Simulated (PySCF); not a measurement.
Isomers of C3H5N and their computed core-level spectra.

Level of theory: PySCF, delta-SCF UKS SCAN, pcX-2 on the ionised atom, pcseg-1 elsewhere, spin-free X2C. Geometries: PBE0-D3(BJ)/def2-SVP; isolated species, one conformer each.

Line lists (1s up to Mg, 2p3/2 beyond; areas count atoms within a level, one atom standing for each set equivalent by bonding):
1. C 1s: 290.87 (area 1), 291.21 (area 1), 292.12 (area 1) eV; N 1s: 404.41 eV
2. C 1s: 291.56 (area 1), 292.38 (area 1), 292.54 (area 1) eV; N 1s: 405.14 eV
3. C 1s: 290.23 (area 1), 291.44 (area 1), 291.45 (area 1) eV; N 1s: 405.23 eV
4. C 1s: 290.32 (area 1), 290.70 (area 1), 292.46 (area 1) eV; N 1s: 405.29 eV
5. C 1s: 290.64 (area 2), 291.84 (area 1) eV; N 1s: 404.84 eV

Structures:
A. `[H]/N=C\C=C`
B. `CCC#N`
C. `NC1C=C1`
D. `C=CN=C`
E. `C#CCN`

**Question.** Match each list to its structure.

**Answer.** 
- 1 = A: another candidate has the same counts of sites, so positions decide. C 1s: 290.87 terminal =CH2 carbon, 291.21 alkene CH carbon, 292.12 imine carbon; N 1s: 404.41 imine nitrogen.
- 2 = B: another candidate has the same counts of sites, so positions decide. C 1s: 291.56 methyl carbon, 292.38 nitrile carbon, 292.54 sp3 carbon next to a nitrile; N 1s: 405.14 nitrile nitrogen.
- 3 = D: another candidate has the same counts of sites, so positions decide. C 1s: 290.23 terminal =CH2 carbon, 291.44 vinylic carbon bearing nitrogen, 291.45 imine carbon; N 1s: 405.23 imine nitrogen.
- 4 = E: another candidate has the same counts of sites, so positions decide. C 1s: 290.32 terminal alkyne carbon, 290.70 alkyne carbon, 292.46 sp3 carbon bound to nitrogen; N 1s: 405.29 primary amine nitrogen.
- 5 = C: no other candidate has these counts of sites. C 1s: 290.64 alkene CH carbon (×2), 291.84 sp3 carbon bound to nitrogen; N 1s: 404.84 primary amine nitrogen.

4 of these hole states are spin-contaminated (⟨S²⟩ up to 0.93, against 0.75; counted from 0.85) and less certain.

Run times: 5 timed runs behind this (inputs of 9 atoms) took 9.9 to 17 s of wall time each (median 14 s), on one thread of Arm Neoverse V1 (where recorded). Some hosts were shared with other jobs.
